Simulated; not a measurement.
Input for the program: R-CCSD(T)/aug-cc-pV(D+d)Z on SO2 (SMILES O=S=O) with ghost functions, monomers drawn apart or pushed together. Files ending in .json are basis or fitting sets from the Basis Set Exchange.

Input:
```yaml
crystal:
  periodic: [false, false, false]
  atoms:
    - {symbol: O, position_ang: [-0.30311129, 0.70171159, 1.83163315]}
    - {symbol: S, position_ang: [-0.16145854, -0.53138462, 2.57397313]}
    - {symbol: O, position_ang: [-0.50220914, -0.51592464, 3.96671382]}
basis:
  gaussian:
    orbitals: aug-cc-pV_D+d_Z.json
    ghost_atoms:
      - {symbol: F, position_ang: [0.35084368, 0.50696988, -0.65679428]}
      - {symbol: H, position_ang: [0.08404084, 0.72411377, 0.21057448]}
magnetization: {spin_polarized: false}
correlation: {method: ccsd_t, electrons: outside_noble_gas}
scf: {lower_state_search: off}
```

The log:

```
WARN dft: RAYON_NUM_THREADS=1 ignored (pool sized by the plan → 1); use --threads N
Functional definition: HF
these checks for a lower state are left out or cut short: stability, starts, cluster_reference, orbital_swaps, neighbouring_geometries, increment
integrals: 0.15 GiB planned
961 factors; integrals over basis functions are off by at most 8.0e-4 eV
mean field: 0.23 GiB planned
mean field evaluation 1: about -14887.2158 eV, gradient 4.5e1 eV
mean field evaluation 2: about -14887.2167 eV, gradient 4.5e1 eV
mean field evaluation 4: about -14891.0304 eV, gradient 2.8e0 eV
mean field evaluation 8: about -14891.0583 eV, gradient 1.6e-1 eV
mean field -14891.05842791 eV, -547.2363037037 hartree, gradient 1.4e-6 eV, S^2 0.000000; 0 other end points of the search recorded, 0 dependent functions left out
7 core orbitals not correlated
reference -14891.05842791 eV, -547.2363037037 hartree; 9, 9 occupied and 94, 94 virtual orbitals, 961 factors
second order -15.15806779 eV of doubles, -0.00000000 eV of singles
coupled cluster: 0.44 GiB planned
cycle   1  -14.33777995 eV  change    8.2e-1 eV  update   1.4e-1
cycle   2  -14.92230764 eV  change   -5.8e-1 eV  update   5.4e-2
cycle   3  -15.07159405 eV  change   -1.5e-1 eV  update   2.2e-2
cycle   4  -15.05418887 eV  change    1.7e-2 eV  update   6.0e-3
cycle   5  -15.05328086 eV  change    9.1e-4 eV  update   2.5e-3
cycle   6  -15.05431637 eV  change   -1.0e-3 eV  update   7.3e-4
cycle   7  -15.05379258 eV  change    5.2e-4 eV  update   2.8e-4
cycle   8  -15.05361163 eV  change    1.8e-4 eV  update   8.5e-5
cycle   9  -15.05363344 eV  change   -2.2e-5 eV  update   3.5e-5
cycle  10  -15.05363309 eV  change    3.5e-7 eV  update   1.2e-5
perturbative correction -0.69362648 eV, -0.0254903030 hartree
Total energy: -14906.80568748 eV, -547.8150048192 hartree
Checks for a lower state left out: stability, starts, cluster_reference, orbital_swaps, neighbouring_geometries, increment
```

The run converged.

Cost: very roughly 5 core-seconds.
